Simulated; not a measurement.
HgI2 (Cmc2₁, No. 36) was calculated with r²SCAN (plane waves, PAW).

Numerical settings: plane-wave cutoff 500 eV, 10×10×4 k mesh (along the axes of the cell as run), Fermi–Dirac smearing 0.05 eV, scalar-relativistic PAW data made under PBE.

Cell (relaxed at this level):

Space group Cmc2₁ (No. 36); a = 4.9317 Å, b = 7.4699 Å, c = 14.1573 Å, α = β = γ = 90.00°

```csv
atom,site,symmetry,x,y,z
Hg,4a,m..,0.0000,0.3454,0.4991
I,4a,m..,0.0000,0.6002,0.3695
I,4a,m..,0.0000,0.0889,0.6281
```
(The calculation used a cell of 6 atoms; values per cell refer to that cell.)

Task: Give the computed band gap.

Result: 
band gap: 2.48 eV (on the SCF k mesh)

Note: the cell comes from a level without a dispersion term, which matters for the spacing of layers, chains or molecules; the volume lies 7 % above that of the published cell; the cell has widely spaced layers and the level no dispersion term, so their spacing and the moduli can rest on weak binding.

Spin–orbit coupling is not included; with these elements it can move the gap by several tenths of an eV or more.
